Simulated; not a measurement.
Diamond-structure Ge was calculated with HSE06 (PAW).

An unreconstructed 1×1 slab of the (100) face, with its geometry taken from r²SCAN and not relaxed further under HSE06 (forces up to 0.18 eV/Å remain), has 8 atoms, two equal faces of 16.105 Å² each and an energy of -34363.3127 eV. A bulk cell of 4 atoms with the same orientation and in-plane k mesh has -17183.4030 eV. Energies are extrapolated to zero smearing.

Settings: plane-wave cutoff 500 eV, 6×6×1 k mesh (along the axes of the cell as run), Fermi–Dirac smearing 0.05 eV, scalar-relativistic PAW data made under PBE.

Worked out: γ = (E_slab − N E_bulk per atom)/2A = [-34363.3127 − 8 × (-17183.4030/4)]/(2 × 16.105) = 0.1085 eV/Å². With 16.022 J/m² per eV/Å² this is 1.74 J/m², or 1.75 eV per surface cell and face.

Note: bulk Ge has a gap here, but the unreconstructed slab is metallic (its count of filled bands differs between k points), which makes its exact exchange sensitive to the k mesh. The real (100) face lowers its energy by forming dimers, which this 1×1 cell can't show. For the bulk cell, the run warned that its SCF threshold was loose for the stress, which isn't used here; the run warned that its exchange threshold was loose for the stress.

The program is a code for electronic structure.
